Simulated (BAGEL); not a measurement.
# PH2 (SMILES [PH2]): UHF/3-21G (density fitting with cc-pvqz-jkfit)

What is the vertical doublet–quartet gap of PH2 at UHF/3-21G (density fitting with cc-pvqz-jkfit)? 

The calculation is run with BAGEL 1.2.2.

3 further runs of the same task are left out: 1 that didn't finish, 2 set aside as unsound or not needed.

## Step 1: The molecule

The species is PH2 (3 atoms), meant as a doublet with charge 0. SMILES: `[PH2]`. Geometry: relaxed at PBE0-D4/def2-TZVP.

Bond lengths: P1–H2 1.424 Å, P1–H3 1.424 Å. Angles: H2–P1–H3 91.5°.

## Step 2: The energy at UHF/3-21G (density fitting with cc-pvqz-jkfit)

input.json reads:

```json
{ "bagel" : [

{
  "title" : "molecule",
  "basis" : "3-21g",
  "df_basis" : "cc-pvqz-jkfit",
  "angstrom" : true,
  "geometry" : [
    { "atom" : "P", "xyz" : [    0.525730,   -0.309370,    0.258210 ] },
    { "atom" : "H", "xyz" : [    0.114640,    1.051490,    0.176750 ] },
    { "atom" : "H", "xyz" : [   -0.640370,   -0.742120,   -0.434970 ] }
  ]
},
{ "title" : "uhf", "nopen" : 1 },
{ "title" : "print", "file" : "orbitals.molden", "orbitals" : true }

]}
```

The run is started by

```
BAGEL_NUM_THREADS=1 BAGEL input.json > input.out
```

What it wrote:

```text
* using 1 threads per process

  ===============================================================
  ===============================================================

  *** Geometry ***

  { "atom" : "P", "xyz" : [      0.993486,     -0.584625,      0.487946 ] },
  { "atom" : "H", "xyz" : [      0.216638,      1.987028,      0.334009 ] },
  { "atom" : "H", "xyz" : [     -1.210124,     -1.402404,     -0.821974 ] },

  Number of auxiliary basis functions:      250

  Since a DF basis is specified, we compute 2- and 3-index integrals:
    o Being stored without compression. Storage requirement is 0.001 GB

  Number of basis functions:       17
  Number of electrons      :       17

    * METHOD: MOLECULE                             0.03

  *** Open-shell HF ***

  === Nuclear Repulsion ===
    11.4083856825

      * DIIS with orbital gradients will be used.

  === UHF iteration (3-21g) ===
      0       -340.10703922          0.02733813           0.00
      1       -340.11830249          0.00422881           0.00
      2       -340.11907181          0.00129775           0.00
      3       -340.11925539          0.00022899           0.00
      4       -340.11929369          0.00007710           0.00
      5       -340.11931268          0.00001673           0.00
      6       -340.11932104          0.00000879           0.00
      7       -340.11932512          0.00000312           0.00
      8       -340.11932584          0.00000095           0.00
      9       -340.11932588          0.00000015           0.00
     10       -340.11932588          0.00000002           0.00
     11       -340.11932588          0.00000000           0.00
    * SCF iteration converged.

    * S^2 (UHF) is 0.7576

    * Permanent dipole moment:
           (    0.341001,    -0.200662,     0.167484) a.u.

    * METHOD: UHF                                  0.06

    * METHOD: PRINT                                0.00

  ===============================================================
```

It took 0.26 s on 1 thread of Arm Neoverse V2, shared host.

## Step 3: The quartet, same level

calc.json reads:

```json
{ "bagel" : [

{
  "title" : "molecule",
  "basis" : "3-21g",
  "df_basis" : "cc-pvqz-jkfit",
  "angstrom" : true,
  "geometry" : [
    { "atom" : "P", "xyz" : [       0.525730,      -0.309370,       0.258210 ] },
    { "atom" : "H", "xyz" : [       0.114640,       1.051490,       0.176750 ] },
    { "atom" : "H", "xyz" : [      -0.640370,      -0.742120,      -0.434970 ] }
  ]
},

{ "title" : "uhf", "nopen" : 3 },

{ "title" : "print", "file" : "orbitals.molden", "orbitals" : true }

]}
```

The run is started by

```
BAGEL_NUM_THREADS=1 BAGEL calc.json > calc.out
```

What it wrote:

```text
* using 1 threads per process

  ===============================================================
  ===============================================================

  *** Geometry ***

  { "atom" : "P", "xyz" : [      0.993486,     -0.584625,      0.487946 ] },
  { "atom" : "H", "xyz" : [      0.216638,      1.987028,      0.334009 ] },
  { "atom" : "H", "xyz" : [     -1.210124,     -1.402404,     -0.821974 ] },

  Number of auxiliary basis functions:      250

  Since a DF basis is specified, we compute 2- and 3-index integrals:
    o Being stored without compression. Storage requirement is 0.001 GB

  Number of basis functions:       17
  Number of electrons      :       17

    * METHOD: MOLECULE                             0.03

  *** Open-shell HF ***

  === Nuclear Repulsion ===
    11.4083856825

      * DIIS with orbital gradients will be used.

  === UHF iteration (3-21g) ===
      0       -339.87316459          0.02412894           0.00
      1       -339.88837470          0.00729171           0.00
      2       -339.88949110          0.00285601           0.00
      3       -339.88971920          0.00071055           0.00
      4       -339.88973197          0.00010259           0.00
      5       -339.88973246          0.00002716           0.00
      6       -339.88973257          0.00000917           0.00
      7       -339.88973258          0.00000192           0.00
      8       -339.88973258          0.00000029           0.00
      9       -339.88973258          0.00000011           0.00
     10       -339.88973258          0.00000007           0.00
     11       -339.88973258          0.00000007           0.00
     12       -339.88973258          0.00000005           0.00
     13       -339.88973258          0.00000002           0.00
     14       -339.88973258          0.00000001           0.00
     15       -339.88973258          0.00000000           0.00
    * SCF iteration converged.

    * S^2 (UHF) is 3.7531

    * Permanent dipole moment:
           (   -0.215018,     0.126579,    -0.105601) a.u.

    * METHOD: UHF                                  0.08

    * METHOD: PRINT                                0.00

  ===============================================================
```

Wall time 0.28 s (1 thread of Arm Neoverse V2, shared host).

## Step 4: Summary of results

Level: UHF/3-21G (density fitting with cc-pvqz-jkfit).

| quantity | value |
| --- | --- |
| doublet: total energy | -340.11933 Eh |
| doublet: dipole moment | 1.09 D |
| doublet: ⟨S²⟩ | 0.758 |
| quartet: total energy | -339.88973 Eh |
| quartet: dipole moment | 0.69 D |
| quartet: ⟨S²⟩ | 3.753 |
| vertical energy of the quartet above the doublet | 6.248 eV |

What this shows: At this shape the quartet lies 6.25 eV (603 kJ/mol) above the doublet.
